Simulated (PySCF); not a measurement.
All of these have the formula [C4H10P]+. Method: TDDFT B3LYP/def2-SVPD, vertical, gas phase, core orbitals frozen in the response (PySCF 2.14.0, density-fitted response routines). Geometries: GFN2-xTB; one conformer of each isolated species. Triplets are in the Tamm–Dancoff approximation. Ions are computed without counter-ions or solvent.

A. `[PH+](C)(C)C=C`
B. `C[C@@H]1CC[PH2+]1`
C. `C[P+]1(C)CC1`

Lowest singlet levels (six at most, fewer where fewer were computed) with oscillator strengths:

1. 8.09 eV (f 0.148); 8.12 eV (f 0.004); 8.30 eV (f 0.003); 8.40 eV (f 0.000); 8.77 eV (f 0.003); 8.98 eV (f 0.020); T1 6.44 eV
2. 7.03 eV (f 0.018); 7.12 eV (f 0.012); 7.48 eV (f 0.003); 8.05 eV (f 0.028); 8.23 eV (f 0.004); 8.29 eV (f 0.003); T1 6.39 eV
3. 7.32 eV (f 0.471); 7.42 eV (f 0.002); 7.75 eV (f 0.001); 7.87 eV (f 0.004); 8.41 eV (f 0.017); 8.49 eV (f 0.025); T1 4.42 eV

Task: Which spectrum belongs to which structure?

Result: 1 = C, 2 = B, 3 = A.
- A: S1 at 7.32 eV, HOMO→LUMO (94%); Löwdin shares by element: HOMO carbon 78% or more, phosphorus 5% (atoms not listed hold the other 17%); LUMO carbon 68% or more, phosphorus 10%, hydrogen 5% or more (atoms not listed hold the other 18%); HOMO -12.92 and LUMO -5.71 eV; point group Cs.
- B: S1 at 7.03 eV, HOMO-1→LUMO (94%); Löwdin shares by element: HOMO carbon 48% or more, phosphorus 15% (atoms not listed hold the other 37%); LUMO phosphorus 42%, carbon 26% or more, hydrogen 11% or more (atoms not listed hold the other 21%); HOMO -13.96 and LUMO -5.88 eV.
- C: S1 at 8.09 eV, HOMO→LUMO (82%), HOMO-1→LUMO+1 (10%); Löwdin shares by element: HOMO carbon 47% or more, phosphorus 31% (atoms not listed hold the other 22%); LUMO carbon 39% or more, phosphorus 36% (atoms not listed hold the other 25%); HOMO -13.35 and LUMO -4.68 eV; point group C2v, 1 of its 6 listed states under f = 0.0005.

Run times: 3 timed runs behind this (TDDFT B3LYP/def2-SVPD; inputs of 15 atoms) took 26 to 57 s of wall time each, on one thread of Arm Neoverse V1 (where recorded). Some hosts were shared with other jobs, which can slow a run.
